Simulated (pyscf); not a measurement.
## Atom transfer: Cl–AlH–Cl + H atom (H•) -> hydrogen chloride (HCl) + [HAl–Cl]•

Gas phase, doublet surface, charge 0. Bonds broken: Cl1–Al2. Bonds formed: Cl1–H5. Optimised with ωB97X-D3(BJ)/def2-SVP in PySCF. MP2 and CC: frozen core, UHF for open shells. ΔMP2 is the change of the MP2 total energy from the triple- to the quadruple-zeta basis.

Transition state (Å):

```xyz
5

Cl    -0.8533    -1.5621    -0.5320
Al     0.9388    -0.2026    -0.4062
Cl     1.3475     0.4491     1.5545
H      1.1430     0.7681    -1.6321
H     -2.3557    -1.3924    -0.4671
```

One imaginary mode, 1471i cm⁻¹; descent along it reached the two sides named, in the forms told below.

```csv
bond,change,reactant side (Å),saddle,product side
Cl1–Al2,breaks,2.093,2.253,2.9
Cl1–H5,forms,3.6,1.513,1.293
```

Electronic energies relative to the separated reactants (kJ/mol):

```json
[
 {"level": "ωB97X-D3(BJ)/def2-TZVP", "barrier": "103.7", "reaction energy": "+71.4", "reverse barrier": "32.3"},
 {"level": "PBE/def2-TZVP", "barrier": "44.4", "reaction energy": "+44.5", "reverse barrier": "0.0"},
 {"level": "r²SCAN/def2-TZVP", "barrier": "52.8", "reaction energy": "+52.8", "reverse barrier": "0.0"},
 {"level": "B3LYP-D3(BJ)/def2-TZVP", "barrier": "61.6", "reaction energy": "+46.3", "reverse barrier": "15.2"},
 {"level": "PBE0-D3(BJ)/def2-TZVP", "barrier": "66.5", "reaction energy": "+53.8", "reverse barrier": "12.8"},
 {"level": "M06-2X/def2-TZVP", "barrier": "86.5", "reaction energy": "+55.1", "reverse barrier": "31.4"},
 {"level": "ωB97M-D3(BJ)/def2-TZVP", "barrier": "96.0", "reaction energy": "+62.0", "reverse barrier": "34.0"},
 {"level": "HF/def2-TZVP", "barrier": "166.5", "reaction energy": "+72.5", "reverse barrier": "94.0"},
 {"level": "MP2/def2-QZVPP", "barrier": "111.7", "reaction energy": "+72.5", "reverse barrier": "39.2"},
 {"level": "CCSD/def2-TZVPP", "barrier": "101.8", "reaction energy": "+50.2", "reverse barrier": "51.6"},
 {"level": "CCSD(T)/def2-TZVPP", "barrier": "95.9", "reaction energy": "+52.9", "reverse barrier": "43.1"},
 {"level": "CCSD(T)/def2-TZVPP + ΔMP2(QZVPP)", "barrier": "93.1", "reaction energy": "+55.2", "reverse barrier": "37.8"}
]
```

With CCSD(T)/def2-TZVPP + ΔMP2(QZVPP) energies and thermal terms (ideal gas, 1 atm, RRHO with modes under 100 cm⁻¹ raised to 100, one conformer, R ln 2 for chiral ones without a mode under 150 cm⁻¹), in kJ/mol:

```json
[
 {"T (K)": "298", "ΔH‡": "92.5", "ΔG‡": "118.3", "ΔH": "+64.2", "ΔG": "+51.6"},
 {"T (K)": "600", "ΔH‡": "90.7", "ΔG‡": "145.2", "ΔH": "+60.7", "ΔG": "+40.1"},
 {"T (K)": "900", "ΔH‡": "89.4", "ΔG‡": "172.7", "ΔH": "+56.7", "ΔG": "+30.6"},
 {"T (K)": "1200", "ΔH‡": "88.1", "ΔG‡": "200.6", "ΔH": "+52.8", "ΔG": "+22.6"}
]
```

On the product side the descent ends in a complex, 31.2 kJ/mol under the separated species and 63.6 kJ/mol under the saddle at ωB97X-D3(BJ)/def2-TZVP. The same reactants have a lower exit, to [Cl–Al–Cl]• + H₂ (barrier +14.9 kJ/mol at ωB97M-D3(BJ), against +96.0 kJ/mol here). One saddle was located; it need not be the lowest between these sides. The angle at the transferred Cl is 136°. The CCSD(T) − MP2 part came from the unnamed code, without density fitting, on the same reference.
